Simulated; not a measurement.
Ag2, closed-shell singlet (the spin of the measured ground state), most abundant isotopes (106.9051 and 106.9051 u). Constants from fifth-degree fits in 1/R to seven points on the lowest solution found; no spin–orbit coupling, no relativity up to Kr; ω_e x_e and α_e move by some per cent with the fit.

Correlated levels freeze the inner cores; with def2 sets outer-core shells near the valence are correlated too.

Programs: an electronic-structure code. Values without a source in brackets are computed. In def2 rows elements past Kr take small-core potentials, without spin–orbit coupling.

Total energies (hartree; each atom in its lowest state at that level) and vibrational constants (cm⁻¹):

| level | E(Ag2) at r_e | E(Ag) | ω_e | ω_e x_e |
|---|---|---|---|---|
| PBE/def2-TZVPP | -294.032534 | -146.983411 | 182 | 0.60 |
| B3LYP/def2-TZVPP | -294.115064 | -147.029008 | 176 | 0.57 |
| wB97M-V/def2-TZVPP | -293.859786 | -146.898773 | 188 | 0.49 |
| CCSD(T)/def2-QZVPP | -293.749567 | -146.844454 | 193 | 0.63 |

Task: Work out D_e and D₀ in eV.

Result: 
D_e = E(Ag) + E(Ag) − E(molecule), times 27.2114 eV; D₀ = D_e − (ω_e/2 − ω_e x_e/4)/8065.54.
- PBE/def2-TZVPP: D_e = 1.788, zero point 0.011, D₀ = 1.777 eV, 0.13 eV from the measured value
- B3LYP/def2-TZVPP: D_e = 1.552, zero point 0.011, D₀ = 1.541 eV, -0.11 eV from the measured value
- wB97M-V/def2-TZVPP: D_e = 1.694, zero point 0.012, D₀ = 1.682 eV, 0.03 eV from the measured value
- CCSD(T)/def2-QZVPP: D_e = 1.651, zero point 0.012, D₀ = 1.639 eV, -0.01 eV from the measured value
Measured D₀ = 1.648 eV [compilation of Schultz, Zhao and Truhlar]; it holds the spin–orbit terms that these runs lack.
